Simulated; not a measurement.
Born–Oppenheimer molecular dynamics of ClH4NSi (7 atoms, charge 0, multiplicity 1). It starts from a relaxed structure.

These are results of RKS PBE/def2-SVP, not measurements.

```yaml
ensemble: NVE (velocity Verlet)
time_step: 0.5 fs
steps_asked: 250
starting_velocities_drawn_for: 500 K
seed: 423181
```

Frames 1 fs apart, positions in Å.

Velocities at 65 fs (Å/ps):

```
Si 0.92 2.00 0.80
Cl -0.41 -0.49 -0.41
N -2.19 0.34 -0.91
H -6.96 6.69 -3.82
H 27.96 -29.38 3.37
H -23.57 -8.25 -5.02
H 21.86 -12.61 10.38
```

```xyz
7
Properties=species:S:1:pos:R:3 time_fs=65 energy_less_start_eV=0.146 T=276
Si 0.039 0.006 -0.028
Cl 0.031 -0.004 2.053
N 1.629 0.004 -0.688
H 2.069 -0.911 -0.939
H 2.189 0.886 -0.835
H -0.680 1.235 -0.440
H -0.674 -1.328 -0.370
7
Properties=species:S:1:pos:R:3 time_fs=66 energy_less_start_eV=0.107 T=335
Si 0.040 0.008 -0.027
Cl 0.030 -0.005 2.053
N 1.626 0.005 -0.689
H 2.062 -0.899 -0.942
H 2.214 0.851 -0.831
H -0.704 1.227 -0.445
H -0.650 -1.337 -0.360
7
Properties=species:S:1:pos:R:3 time_fs=67 energy_less_start_eV=0.085 T=369
Si 0.041 0.010 -0.026
Cl 0.030 -0.005 2.053
N 1.625 0.005 -0.691
H 2.055 -0.881 -0.943
H 2.236 0.808 -0.826
H -0.729 1.221 -0.452
H -0.623 -1.339 -0.352
7
Properties=species:S:1:pos:R:3 time_fs=68 energy_less_start_eV=0.104 T=340
Si 0.042 0.011 -0.026
Cl 0.030 -0.006 2.053
N 1.623 0.006 -0.692
H 2.049 -0.864 -0.944
H 2.258 0.766 -0.821
H -0.755 1.214 -0.459
H -0.593 -1.335 -0.344
7
Properties=species:S:1:pos:R:3 time_fs=69 energy_less_start_eV=0.136 T=291
Si 0.043 0.012 -0.025
Cl 0.029 -0.006 2.053
N 1.620 0.006 -0.694
H 2.047 -0.855 -0.947
H 2.284 0.732 -0.815
H -0.779 1.207 -0.466
H -0.562 -1.327 -0.339
7
Properties=species:S:1:pos:R:3 time_fs=70 energy_less_start_eV=0.146 T=275
Si 0.043 0.013 -0.024
Cl 0.029 -0.006 2.053
N 1.617 0.006 -0.696
H 2.050 -0.858 -0.952
H 2.316 0.711 -0.809
H -0.801 1.197 -0.472
H -0.532 -1.318 -0.337
7
Properties=species:S:1:pos:R:3 time_fs=71 energy_less_start_eV=0.154 T=263
Si 0.044 0.014 -0.024
Cl 0.028 -0.007 2.053
N 1.613 0.006 -0.698
H 2.053 -0.872 -0.958
H 2.350 0.701 -0.802
H -0.821 1.185 -0.477
H -0.503 -1.310 -0.338
7
Properties=species:S:1:pos:R:3 time_fs=72 energy_less_start_eV=0.184 T=216
Si 0.044 0.016 -0.023
Cl 0.028 -0.007 2.054
N 1.610 0.007 -0.700
H 2.054 -0.891 -0.963
H 2.382 0.696 -0.793
H -0.837 1.169 -0.482
H -0.477 -1.305 -0.343
7
Properties=species:S:1:pos:R:3 time_fs=73 energy_less_start_eV=0.217 T=166
Si 0.045 0.017 -0.022
Cl 0.027 -0.007 2.054
N 1.609 0.007 -0.703
H 2.050 -0.908 -0.966
H 2.404 0.692 -0.781
H -0.850 1.152 -0.485
H -0.455 -1.307 -0.352
7
Properties=species:S:1:pos:R:3 time_fs=74 energy_less_start_eV=0.216 T=167
Si 0.046 0.019 -0.021
Cl 0.027 -0.007 2.055
N 1.608 0.007 -0.706
H 2.039 -0.919 -0.966
H 2.414 0.685 -0.765
H -0.860 1.133 -0.487
H -0.438 -1.315 -0.365
7
Properties=species:S:1:pos:R:3 time_fs=75 energy_less_start_eV=0.180 T=223
Si 0.046 0.021 -0.020
Cl 0.026 -0.007 2.056
N 1.610 0.007 -0.711
H 2.020 -0.922 -0.961
H 2.411 0.675 -0.746
H -0.868 1.113 -0.488
H -0.426 -1.329 -0.382
7
Properties=species:S:1:pos:R:3 time_fs=76 energy_less_start_eV=0.145 T=275
Si 0.047 0.022 -0.020
Cl 0.026 -0.007 2.057
N 1.612 0.006 -0.716
H 1.995 -0.919 -0.954
H 2.397 0.664 -0.724
H -0.874 1.095 -0.488
H -0.416 -1.345 -0.400
```

Of the whole run (125 fs, mean temperature of the second half 256 K): The conserved energy stayed within 0.27 meV per atom of its start (net change 0.071 meV per atom), so the integration is sound. Over the second half the temperature averaged 0.51 of the 500 K drawn at the start: a run that starts near a minimum puts about half its kinetic energy into the potential. A run of 0.12 ps of so small a system gives no equilibrium averages.

The run took 6.5 min on 1 thread of Arm Neoverse V1, on a shared host, peak memory 0.12 GiB.
